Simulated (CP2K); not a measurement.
# C4H10O (1-methoxypropane): GFN1-xTB

Aim: the vertical singlet–triplet gap of C4H10O (1-methoxypropane) at GFN1-xTB, from 2 runs. 

The results are computed with CP2K 2026.2.

6 further runs of the same task are left out: 4 that didn't finish, 2 set aside as unsound or not needed.

## Step 1: The molecule

C4H10O: 15 atoms, total charge 0, spin state singlet. As SMILES, `CCCOC`. The coordinates come from a PBE0-D4/def2-TZVP relaxation. This is one conformer, not always the lowest.

Bond lengths: C1–C2 1.519 Å, C2–C3 1.511 Å, C3–O4 1.405 Å, O4–C5 1.398 Å, C1–H6 1.094 Å, C1–H7 1.092 Å, C1–H8 1.091 Å, C2–H9 1.095 Å, C2–H10 1.095 Å, C3–H11 1.101 Å, C3–H12 1.103 Å, C5–H13 1.090 Å, C5–H14 1.100 Å, C5–H15 1.100 Å. Some angles: C1–C2–C3 113.1°, C2–C3–O4 109.3°, C3–O4–C5 112.5°, C1–C2–H9 110.3°, C1–C2–H10 110.2°, C3–C2–H9 107.9°, C3–C2–H10 108.5°, C2–C1–H6 111.0°, C2–C1–H7 111.3°, C2–C1–H8 110.8°.

## Step 2: A single-point energy at GFN1-xTB

Contents of molecule.xyz:

```xyz
15

C     -1.590400    -0.737100    -1.038200
C     -0.374800    -1.300100    -0.322500
C      0.668700    -0.252100    -0.013200
O      0.125100     0.699600     0.865900
C      1.027900     1.722200     1.172200
H     -1.307900    -0.284600    -1.993300
H     -2.325800    -1.517900    -1.244000
H     -2.072400     0.033100    -0.434200
H      0.098500    -2.077200    -0.931700
H     -0.676600    -1.776600     0.615800
H      1.557900    -0.717300     0.440900
H      0.998400     0.242400    -0.942500
H      0.529400     2.412500     1.853400
H      1.931600     1.331000     1.661600
H      1.336500     2.272200     0.271500
```

Contents of molecule.inp:

```
&GLOBAL
   PROJECT molecule
   RUN_TYPE ENERGY
   PRINT_LEVEL MEDIUM
&END
&FORCE_EVAL
   METHOD Quickstep
   &DFT
      # Quickstep
      &QS
         METHOD XTB
         EPS_DEFAULT 1.0E-10
         &XTB
            GFN_TYPE 1
            CHECK_ATOMIC_CHARGES F
         &END
      &END
      &POISSON
         PERIODIC NONE
         POISSON_SOLVER ANALYTIC
      &END
      # SCF settings
      &SCF
         SCF_GUESS ATOMIC
         EPS_SCF 1.0E-06
         MAX_SCF 150
         &DIAGONALIZATION
            ALGORITHM STANDARD
         &END
         &MIXING
            METHOD BROYDEN_MIXING
            ALPHA 0.4
            NBUFFER 8
         &END
      &END
      &PRINT
         &MOMENTS
            PERIODIC F
            REFERENCE COM
            MAX_MOMENT 1
         &END
         &MO ON
            ENERGIES T
            OCCUPATION_NUMBERS T
            NDIGITS 6
            &EACH
               QS_SCF 0
            &END
            ADD_LAST NUMERIC
         &END
         &HIRSHFELD OFF
         &END
      &END
   &END
   # atoms, cell and kinds
   &SUBSYS
      # box in angstrom
      &CELL
         ABC 16.3 16.5 15.8
         PERIODIC NONE
      &END
      &TOPOLOGY
         COORD_FILE_NAME molecule.xyz
         COORD_FILE_FORMAT XYZ
         &CENTER_COORDINATES
         &END
      &END
   &END
&END
```

Command:

```
$ OMP_NUM_THREADS=1 cp2k.psmp -i molecule.inp -o molecule.out
```

The log of the run, shortened:

```text
CP2K| version string:                                       CP2K version 2026.2
[...]
 GLOBAL| Method name                                                        CP2K
[...]
 GLOBAL| Run type                                                         ENERGY
[...]
                             - Atoms:                                         15
[...]
                             - Spherical basis functions:                     40
[...]
 Number of electrons:                                                         32
[...]
     1 NoMix/Diag. 0.40E+00    0.0     0.47855808       -18.4643000368 -1.85E+01
[...]
    32 Broy./Diag. 0.40E+00    0.0     0.00000082       -18.5549012805 -5.32E-07
  *** SCF run converged in    32 steps ***
[...]
 TB_DIPOLE| Moment [Debye]          1.29736769       0.03795914      -0.56154636
 TB_DIPOLE| Derivative [a.u.]       0.00000000       0.00000000       0.00000000
[...]
 ENERGY| Total FORCE_EVAL ( QS ) energy [hartree]            -18.554901280511714
[...]
```

Run time: 0.38 s. Hardware: 1 thread of Arm Neoverse V1, shared host.

## Step 3: The triplet at the same level

molecule.xyz is that of step 2.

Contents of calc.inp:

```
&GLOBAL
  PROJECT_NAME calc
  RUN_TYPE ENERGY
  PRINT_LEVEL MEDIUM
&END GLOBAL
&FORCE_EVAL
  METHOD QUICKSTEP
  &DFT
    CHARGE 0
    MULTIPLICITY 3
    SPIN_POLARIZED T
    &QS
      METHOD XTB
      EPS_DEFAULT 1.0E-10
      &XTB
        GFN_TYPE 1
        CHECK_ATOMIC_CHARGES F
      &END XTB
    &END QS
    # cluster boundary conditions
    &POISSON
      PERIODIC NONE
      POISSON_SOLVER ANALYTIC
    &END POISSON
    &SCF
      SCF_GUESS ATOMIC
      EPS_SCF 1.0E-06
      MAX_SCF 40
      &OT ON
        MINIMIZER CG
        PRECONDITIONER FULL_SINGLE_INVERSE
      &END OT
      &OUTER_SCF
        EPS_SCF 1.0E-06
        MAX_SCF 10
      &END OUTER_SCF
    &END SCF
    # extra output
    &PRINT
      &MOMENTS
        PERIODIC F
        REFERENCE COM
        MAX_MOMENT 1
      &END MOMENTS
      &MO_CUBES
        NLUMO 3
        NHOMO -1
        WRITE_CUBE F
      &END MO_CUBES
      &HIRSHFELD OFF
      &END HIRSHFELD
    &END PRINT
  &END DFT
  &SUBSYS
    &CELL
      ABC [angstrom] 16.3 16.5 15.8
      PERIODIC NONE
    &END CELL
    &TOPOLOGY
      COORD_FILE_NAME molecule.xyz
      COORD_FILE_FORMAT XYZ
      &CENTER_COORDINATES
      &END CENTER_COORDINATES
    &END TOPOLOGY
  &END SUBSYS
&END FORCE_EVAL
```

Command:

```
$ OMP_NUM_THREADS=1 cp2k.psmp -i calc.inp > calc.out 2>&1
```

The log of the run, shortened:

```text
CP2K| version string:                                       CP2K version 2026.2
[...]
 GLOBAL| Method name                                                        CP2K
[...]
 GLOBAL| Run type                                                         ENERGY
[...]
                             - Atoms:                                         15
[...]
                             - Spherical basis functions:                     40
[...]
 Number of electrons:                                                         17
[...]
     1 OT CG       0.80E-01    0.0     0.04490678       -18.0676543344 -1.81E+01
[...]
     2 OT CG       0.13E+00    0.0     0.00000081       -18.2297527679 -9.42E-11
  *** SCF run converged in     2 steps ***
[...]
 TB_DIPOLE| Moment [Debye]          0.93019198      -0.65965559      -0.66849782
 TB_DIPOLE| Derivative [a.u.]       0.00000000       0.00000000       0.00000000
[...]
 ENERGY| Total FORCE_EVAL ( QS ) energy [hartree]            -18.229752767900905
[...]
```

Wall time 1.2 s (1 thread of Arm Neoverse V1, shared host); peak memory 0.15 GiB.

## Step 4: Outcome

Level: GFN1-xTB.

| quantity | value |
| --- | --- |
| singlet: total energy | -18.55490 Eh |
| singlet: dipole moment (from atomic charges alone) | 1.41 D |
| singlet: HOMO energy | -11.90 eV |
| singlet: dispersion energy | -11.38 kJ/mol |
| triplet: total energy | -18.22975 Eh |
| triplet: dipole moment (from atomic charges alone) | 1.32 D |
| triplet: HOMO energy (highest over α and β) | -3.58 eV |
| triplet: dispersion energy | -11.38 kJ/mol |
| vertical energy of the triplet above the singlet | 8.848 eV |

What this shows: The method runs without spin polarisation, so open shells lack the exchange term that lowers high spin: such gaps come out too high and can have the wrong sign. At this shape the triplet lies 8.85 eV (204 kcal/mol) above the singlet. The dipole (singlet) comes from point charges on the atoms alone, without atomic dipoles, so it is partial. The dipole (triplet) comes from point charges on the atoms alone, without atomic dipoles, so it is partial.
